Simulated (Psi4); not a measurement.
# [O2]− (superoxide): a chain of runs, part 2 of 3

Psi4 1.11. Earlier steps stand in the parts before.

### 3 Vibrational wavenumbers at USVWN-RPA/def2-SVP (density fitting) (run 2)

Input file calc.py:

```python
import psi4

psi4.set_memory('1600 MB')
psi4.set_num_threads(1)
psi4.set_output_file('psi4.out', False)

geom = psi4.geometry("""
-1 2
O      0.000000     0.000000     0.006929
O      0.000000     0.000000     1.334551
""")

psi4.set_options({
    'basis': 'def2-SVP',
    'reference': 'uks',
    't': 600.0,
    'rotational_symmetry_number': 2,
})

result, w = psi4.frequency("svwn", molecule=geom, return_wfn=True)
print(f'svwn energy: {result:.10f} Eh')
print('wavenumbers / cm^-1:', w.frequencies().np.round(1))
for k in ('ZPVE', 'ENTHALPY', 'GIBBS FREE ENERGY'):
    print(f'{k}: {psi4.variable(k):.8f} Eh')
```

The run is started by

```sh
$ python calc.py
```

psi4.out:

```text
Psi4 1.11 release

gradient() will perform analytic gradient computation.

   => Loading Basis Set <=

    Name: DEF2-SVP
    Role: ORBITAL
    Keyword: BASIS

         ---------------------------------------------------------
                                   SCF
                              UKS Reference
                        1 Threads,   1525 MiB Core
         ---------------------------------------------------------

  ==> Geometry <==

    Molecular point group: d2h
    Full point group: D_inf_h

    Geometry (in Angstrom), charge = -1, multiplicity = 2:

       Center              X                  Y                   Z               Mass
    ------------   -----------------  -----------------  -----------------  -----------------
         O            0.000000000000     0.000000000000    -0.663811000000    15.994914619570
         O            0.000000000000     0.000000000000     0.663811000000    15.994914619570

  Running in d2h symmetry.

  Rotational constants: A = ************  B =      1.19590  C =      1.19590 [cm^-1]
  Rotational constants: A = ************  B =  35852.24767  C =  35852.24767 [MHz]
  Nuclear repulsion =   25.509777242980309

  Charge       = -1
  Multiplicity = 2
  Electrons    = 17
  Nalpha       = 9
  Nbeta        = 8

  ==> Algorithm <==

  SCF Algorithm Type is DF.
  DIIS enabled.
  MOM disabled.
  Fractional occupation disabled.
  Guess Type is SAD.
  Energy threshold   = 1.00e-08
  Density threshold  = 1.00e-08
  Integral threshold = 1.00e-12

  ==> Primary Basis <==

  Basis Set: DEF2-SVP
    Blend: DEF2-SVP
    Number of shells: 12
    Number of basis functions: 28
    Number of Cartesian functions: 30
    Spherical Harmonics?: true
    Max angular momentum: 2

  ==> DFT Potential <==

   => LibXC <=

    Version 7.1.2

   => Composite Functional: SVWN <=

    Slater exchange
    Vosko, Wilk & Nusair (VWN5_RPA)

    Deriv               =              1
    GGA                 =          FALSE
    Meta                =          FALSE

    Exchange Hybrid     =          FALSE
    MP2 Hybrid          =          FALSE

   => Exchange Functionals <=

    1.0000         XC_LDA_X

   => Correlation Functionals <=

    1.0000   XC_LDA_C_VWN_RPA

   => LibXC Density Thresholds  <==

    XC_LDA_C_VWN_RPA:  1.00E-15
    XC_LDA_X:  1.00E-15

   => Molecular Quadrature <=

    Radial Scheme          =       TREUTLER
    Pruning Scheme         =           NONE
    Nuclear Scheme         =       TREUTLER

    Blocking Scheme        =         OCTREE
    BS radius alpha        =              1
    Pruning alpha          =              1
    Radial Points          =             75
    Spherical Points       =            302
    Total Points           =          41454
    Total Blocks           =            366
    Max Points             =            254
    Max Functions          =             28
    Weights Tolerance      =       1.00E-15

   => Loading Basis Set <=

    Name: (DEF2-SVP AUX)
    Role: JKFIT
    Keyword: DF_BASIS_SCF

  ==> Integral Setup <==

  DFHelper Memory: AOs need 0.001 GiB; user supplied 1.110 GiB.
  SCF_SUBTYPE=INCORE selected. In-core MEM_DF algorithm will be used.
  Using in-core AOs.

  ==> MemDFJK: Density-Fitted J/K Matrices <==

    J tasked:                   Yes
    K tasked:                    No
    wK tasked:                   No
    Memory [MiB]:              1136
    Algorithm:                 Core
    Schwarz Cutoff:           1E-12
    Mask sparsity (%):       0.0000
    Fitting Condition:        1E-10

   => Auxiliary Basis Set <=

  Basis Set: (DEF2-SVP AUX)
    Blend: DEF2-UNIVERSAL-JKFIT
    Number of shells: 50
    Number of basis functions: 154
    Number of Cartesian functions: 186
    Spherical Harmonics?: true
    Max angular momentum: 4

  Cached 100.0% of DFT collocation blocks in 0.008 [GiB].

  Minimum eigenvalue in the overlap matrix is 3.8170821684E-02.
  Reciprocal condition number of the overlap matrix is 1.4328971598E-02.
    Using symmetric orthogonalization.

  ==> Pre-Iterations <==

  SCF Guess: Superposition of Atomic Densities via on-the-fly atomic UHF (no occupation information).

   -------------------------
    Irrep   Nso     Nmo
   -------------------------
     Ag         7       7
     B1g        1       1
     B2g        3       3
     B3g        3       3
     Au         1       1
     B1u        7       7
     B2u        3       3
     B3u        3       3
   -------------------------
    Total      28      28
   -------------------------

  ==> Iterations <==

                           Total Energy        Delta E     RMS |[F,P]|

   @DF-UKS iter SAD:  -149.01804557051307   -1.49018e+02   0.00000e+00
    Occupation by irrep:
             Ag   B1g   B2g   B3g    Au   B1u   B2u   B3u
    DOCC [     3,    0,    0,    1,    0,    2,    1,    1 ]
    SOCC [     0,    0,    1,    0,    0,    0,    0,    0 ]
    NA   [     3,    0,    1,    1,    0,    2,    1,    1 ]
    NB   [     3,    0,    0,    1,    0,    2,    1,    1 ]

   @DF-UKS iter   1:  -149.33374237526252   -3.15697e-01   4.62619e-02 ADIIS/DIIS
   @DF-UKS iter   2:  -149.29764455503147    3.60978e-02   5.48838e-02 ADIIS/DIIS
    Occupation by irrep:
             Ag   B1g   B2g   B3g    Au   B1u   B2u   B3u
    DOCC [     3,    0,    1,    0,    0,    2,    1,    1 ]
    SOCC [     0,    0,    0,    1,    0,    0,    0,    0 ]
    NA   [     3,    0,    1,    1,    0,    2,    1,    1 ]
    NB   [     3,    0,    1,    0,    0,    2,    1,    1 ]

[... 1 line left out ...]
   @DF-UKS iter   4:  -149.44889495698695    6.89720e-04   6.18287e-03 ADIIS/DIIS
[... 8 lines left out ...]
   @DF-UKS iter   6:  -149.44861045822833    1.38862e-03   6.62104e-03 ADIIS/DIIS
[... 8 lines left out ...]
   @DF-UKS iter   8:  -149.44925017587317    5.10113e-04   5.48995e-03 ADIIS/DIIS
[... 8 lines left out ...]
   @DF-UKS iter  10:  -149.44907423099966    2.48782e-04   5.82196e-03 ADIIS/DIIS
[... 15 lines left out ...]
   @DF-UKS iter  12:  -149.44984047870315   -3.33267e-04   4.18770e-03 ADIIS/DIIS
[... 1 line left out ...]
   @DF-UKS iter  14:  -149.44414398989397    4.48596e-03   1.17937e-02 ADIIS/DIIS
[... 1 line left out ...]
   @DF-UKS iter  16:  -149.44821246827769    1.34055e-04   7.23086e-03 ADIIS/DIIS
[... 8 lines left out ...]
   @DF-UKS iter  18:  -149.44983927438432   -1.14425e-03   4.19115e-03 ADIIS/DIIS
[... 1 line left out ...]
   @DF-UKS iter  20:  -149.44840357013445    1.38819e-03   6.94342e-03 ADIIS/DIIS
[... 15 lines left out ...]
   @DF-UKS iter  22:  -149.44950514323210   -1.50825e-03   4.96907e-03 ADIIS/DIIS
[... 8 lines left out ...]
   @DF-UKS iter  24:  -149.44980886379747   -2.19973e-04   4.26774e-03 ADIIS/DIIS
[... 1 line left out ...]
   @DF-UKS iter  26:  -149.44730850474360    2.08804e-03   8.46026e-03 ADIIS/DIIS
[... 1 line left out ...]
   @DF-UKS iter  28:  -149.44746005713017    1.38147e-03   8.26690e-03 ADIIS/DIIS
[... 1 line left out ...]
   @DF-UKS iter  30:  -149.44807178961153    4.41825e-04   7.43556e-03 ADIIS/DIIS
[... 8 lines left out ...]
   @DF-UKS iter  32:  -149.44909590663474   -1.24639e-03   5.78215e-03 ADIIS/DIIS
[... 1 line left out ...]
   @DF-UKS iter  34:  -149.44919083726893    1.02985e-04   5.60412e-03 ADIIS/DIIS
[... 15 lines left out ...]
   @DF-UKS iter  36:  -149.44946982834617   -8.05714e-04   5.04462e-03 ADIIS/DIIS
[... 15 lines left out ...]
   @DF-UKS iter  38:  -149.44953717455610   -3.92020e-04   4.90014e-03 ADIIS/DIIS
[... 8 lines left out ...]
   @DF-UKS iter  40:  -149.44816614943016    1.43051e-03   7.29904e-03 ADIIS/DIIS
[... 8 lines left out ...]
   @DF-UKS iter  42:  -149.44918523280907   -1.05275e-03   5.61468e-03 ADIIS/DIIS
[... 8 lines left out ...]
   @DF-UKS iter  44:  -149.45002386319780    1.03285e-04   3.69086e-03 ADIIS/DIIS
[... 1 line left out ...]
   @DF-UKS iter  46:  -149.44966108468722   -5.80597e-04   4.62219e-03 ADIIS/DIIS
[... 1 line left out ...]
   @DF-UKS iter  48:  -149.44936750203982   -8.68189e-04   5.25642e-03 ADIIS/DIIS
[... 8 lines left out ...]
   @DF-UKS iter  50:  -149.44875490392002    5.59300e-04   6.38070e-03 ADIIS/DIIS
[... 15 lines left out ...]
   @DF-UKS iter  52:  -149.44711327980187    1.58348e-03   8.70292e-03 ADIIS/DIIS
[... 1 line left out ...]
   @DF-UKS iter  54:  -149.44855643018670    1.87754e-04   6.70426e-03 ADIIS/DIIS
[... 1 line left out ...]
   @DF-UKS iter  56:  -149.44890465558220   -6.75144e-04   6.12472e-03 ADIIS/DIIS
[... 8 lines left out ...]
   @DF-UKS iter  58:  -149.44791819176817    1.50881e-03   7.65296e-03 ADIIS/DIIS
[... 1 line left out ...]
   @DF-UKS iter  60:  -149.44835020475099    4.09240e-04   7.02467e-03 ADIIS/DIIS
[... 1 line left out ...]
   @DF-UKS iter  62:  -149.44932013255425   -1.01651e-03   5.35205e-03 ADIIS/DIIS
[... 7 lines left out ...]
   @DF-UKS iter  63:  -149.44889434100921    4.25792e-04   6.14276e-03 ADIIS/DIIS
   @DF-UKS iter  64:  -149.44957102216617   -6.76681e-04   4.82591e-03 ADIIS/DIIS
   @DF-UKS iter  65:  -149.44876954745359    8.01475e-04   6.35595e-03 ADIIS/DIIS
   @DF-UKS iter  66:  -149.44862199134332    1.47556e-04   6.59911e-03 ADIIS/DIIS
   @DF-UKS iter  67:  -149.44839694738917    2.25044e-04   6.95352e-03 ADIIS/DIIS
    Occupation by irrep:
             Ag   B1g   B2g   B3g    Au   B1u   B2u   B3u
    DOCC [     3,    0,    0,    1,    0,    2,    1,    1 ]
    SOCC [     0,    0,    1,    0,    0,    0,    0,    0 ]
    NA   [     3,    0,    1,    1,    0,    2,    1,    1 ]
    NB   [     3,    0,    0,    1,    0,    2,    1,    1 ]

   @DF-UKS iter  68:  -149.44888813587539   -4.91188e-04   6.15358e-03 ADIIS/DIIS
   @DF-UKS iter  69:  -149.44860482639140    2.83309e-04   6.62668e-03 ADIIS/DIIS
   @DF-UKS iter  70:  -149.44819840569744    4.06421e-04   7.25171e-03 ADIIS/DIIS
   @DF-UKS iter  71:  -149.44822288135140   -2.44757e-05   7.21561e-03 ADIIS/DIIS
   @DF-UKS iter  72:  -149.44866770010091   -4.44819e-04   6.52464e-03 ADIIS/DIIS
   @DF-UKS iter  73:  -149.44847411634333    1.93584e-04   6.83390e-03 ADIIS/DIIS
   @DF-UKS iter  74:  -149.44835203337391    1.22083e-04   7.02194e-03 ADIIS/DIIS
    Occupation by irrep:
             Ag   B1g   B2g   B3g    Au   B1u   B2u   B3u
    DOCC [     3,    0,    1,    0,    0,    2,    1,    1 ]
    SOCC [     0,    0,    0,    1,    0,    0,    0,    0 ]
    NA   [     3,    0,    1,    1,    0,    2,    1,    1 ]
    NB   [     3,    0,    1,    0,    0,    2,    1,    1 ]

   @DF-UKS iter  75:  -149.44378113311663    4.57090e-03   1.21173e-02 ADIIS/DIIS
   @DF-UKS iter  76:  -149.44787618747259   -4.09505e-03   7.71116e-03 ADIIS/DIIS
   @DF-UKS iter  77:  -149.44790809085251   -3.19034e-05   7.66679e-03 ADIIS/DIIS
   @DF-UKS iter  78:  -149.44799634037642   -8.82495e-05   7.54289e-03 ADIIS/DIIS
   @DF-UKS iter  79:  -149.44740605135365    5.90289e-04   8.33604e-03 ADIIS/DIIS
   @DF-UKS iter  80:  -149.44702296890279    3.83082e-04   8.81296e-03 ADIIS/DIIS
   @DF-UKS iter  81:  -149.44685141850675    1.71550e-04   9.01831e-03 ADIIS/DIIS
    Occupation by irrep:
             Ag   B1g   B2g   B3g    Au   B1u   B2u   B3u
    DOCC [     3,    0,    0,    1,    0,    2,    1,    1 ]
    SOCC [     0,    0,    1,    0,    0,    0,    0,    0 ]
    NA   [     3,    0,    1,    1,    0,    2,    1,    1 ]
    NB   [     3,    0,    0,    1,    0,    2,    1,    1 ]

   @DF-UKS iter  82:  -149.44621342409872    6.37994e-04   9.74399e-03 ADIIS/DIIS
   @DF-UKS iter  83:  -149.44900726254471   -2.79384e-03   5.94366e-03 ADIIS/DIIS
   @DF-UKS iter  84:  -149.44838432288813    6.22940e-04   6.97300e-03 ADIIS/DIIS
   @DF-UKS iter  85:  -149.44838763518163   -3.31229e-06   6.96798e-03 ADIIS/DIIS
    Occupation by irrep:
             Ag   B1g   B2g   B3g    Au   B1u   B2u   B3u
    DOCC [     3,    0,    1,    0,    0,    2,    1,    1 ]
    SOCC [     0,    0,    0,    1,    0,    0,    0,    0 ]
    NA   [     3,    0,    1,    1,    0,    2,    1,    1 ]
    NB   [     3,    0,    1,    0,    0,    2,    1,    1 ]

   @DF-UKS iter  86:  -149.44833094670076    5.66885e-05   7.05406e-03 ADIIS/DIIS
   @DF-UKS iter  87:  -149.44808519012096    2.45757e-04   7.41644e-03 ADIIS/DIIS
    Occupation by irrep:
             Ag   B1g   B2g   B3g    Au   B1u   B2u   B3u
    DOCC [     3,    0,    0,    1,    0,    2,    1,    1 ]
    SOCC [     0,    0,    1,    0,    0,    0,    0,    0 ]
    NA   [     3,    0,    1,    1,    0,    2,    1,    1 ]
    NB   [     3,    0,    0,    1,    0,    2,    1,    1 ]

   @DF-UKS iter  88:  -149.44993213441802   -1.84694e-03   3.94717e-03 ADIIS/DIIS
    Occupation by irrep:
             Ag   B1g   B2g   B3g    Au   B1u   B2u   B3u
    DOCC [     3,    0,    1,    0,    0,    2,    1,    1 ]
    SOCC [     0,    0,    0,    1,    0,    0,    0,    0 ]
    NA   [     3,    0,    1,    1,    0,    2,    1,    1 ]
    NB   [     3,    0,    1,    0,    0,    2,    1,    1 ]

   @DF-UKS iter  89:  -149.44903815284289    8.93982e-04   5.88750e-03 ADIIS/DIIS
    Occupation by irrep:
             Ag   B1g   B2g   B3g    Au   B1u   B2u   B3u
    DOCC [     3,    0,    0,    1,    0,    2,    1,    1 ]
    SOCC [     0,    0,    1,    0,    0,    0,    0,    0 ]
    NA   [     3,    0,    1,    1,    0,    2,    1,    1 ]
    NB   [     3,    0,    0,    1,    0,    2,    1,    1 ]

   @DF-UKS iter  90:  -149.45009801170687   -1.05986e-03   3.46990e-03 ADIIS/DIIS
   @DF-UKS iter  91:  -149.44810011403962    1.99790e-03   7.39472e-03 ADIIS/DIIS
   @DF-UKS iter  92:  -149.44773852654026    3.61587e-04   7.89898e-03 ADIIS/DIIS
    Occupation by irrep:
             Ag   B1g   B2g   B3g    Au   B1u   B2u   B3u
    DOCC [     3,    0,    1,    0,    0,    2,    1,    1 ]
    SOCC [     0,    0,    0,    1,    0,    0,    0,    0 ]
    NA   [     3,    0,    1,    1,    0,    2,    1,    1 ]
    NB   [     3,    0,    1,    0,    0,    2,    1,    1 ]

   @DF-UKS iter  93:  -149.44515806307999    2.58046e-03   1.08376e-02 ADIIS/DIIS
    Occupation by irrep:
             Ag   B1g   B2g   B3g    Au   B1u   B2u   B3u
    DOCC [     3,    0,    0,    1,    0,    2,    1,    1 ]
    SOCC [     0,    0,    1,    0,    0,    0,    0,    0 ]
    NA   [     3,    0,    1,    1,    0,    2,    1,    1 ]
    NB   [     3,    0,    0,    1,    0,    2,    1,    1 ]

   @DF-UKS iter  94:  -149.44940828178875   -4.25022e-03   5.17385e-03 ADIIS/DIIS
   @DF-UKS iter  95:  -149.44858924248243    8.19039e-04   6.65144e-03 ADIIS/DIIS
   @DF-UKS iter  96:  -149.44829143477901    2.97808e-04   7.11313e-03 ADIIS/DIIS
   @DF-UKS iter  97:  -149.44857765623843   -2.86221e-04   6.66992e-03 ADIIS/DIIS
    Occupation by irrep:
             Ag   B1g   B2g   B3g    Au   B1u   B2u   B3u
    DOCC [     3,    0,    1,    0,    0,    2,    1,    1 ]
    SOCC [     0,    0,    0,    1,    0,    0,    0,    0 ]
    NA   [     3,    0,    1,    1,    0,    2,    1,    1 ]
    NB   [     3,    0,    1,    0,    0,    2,    1,    1 ]

   @DF-UKS iter  98:  -149.44916655273218   -5.88896e-04   5.64937e-03 ADIIS/DIIS
    Occupation by irrep:
             Ag   B1g   B2g   B3g    Au   B1u   B2u   B3u
    DOCC [     3,    0,    0,    1,    0,    2,    1,    1 ]
    SOCC [     0,    0,    1,    0,    0,    0,    0,    0 ]
    NA   [     3,    0,    1,    1,    0,    2,    1,    1 ]
    NB   [     3,    0,    0,    1,    0,    2,    1,    1 ]

   @DF-UKS iter  99:  -149.44915283607540    1.37167e-05   5.67650e-03 ADIIS/DIIS
    Occupation by irrep:
             Ag   B1g   B2g   B3g    Au   B1u   B2u   B3u
    DOCC [     3,    0,    1,    0,    0,    2,    1,    1 ]
    SOCC [     0,    0,    0,    1,    0,    0,    0,    0 ]
    NA   [     3,    0,    1,    1,    0,    2,    1,    1 ]
    NB   [     3,    0,    1,    0,    0,    2,    1,    1 ]

   @DF-UKS iter 100:  -149.44983962795271   -6.86792e-04   4.18955e-03 ADIIS/DIIS

PsiException: Could not converge SCF iterations in 100 iterations.

  Failed to converge.
```

On the terminal:

```text
Traceback (most recent call last):
  File "calc.py", line 20, in <module>
    result, w = psi4.frequency("svwn", molecule=geom, return_wfn=True)
psi4.driver.p4util.exceptions.SCFConvergenceError: Could not converge SCF iterations in 100 iterations.
```

It took 6.6 s on 1 thread of Intel Xeon Platinum 8559C (Emerald Rapids), shared host; peak memory 0.2 GiB.

The run stopped without converging.

(Continued in part 3 of 3.)
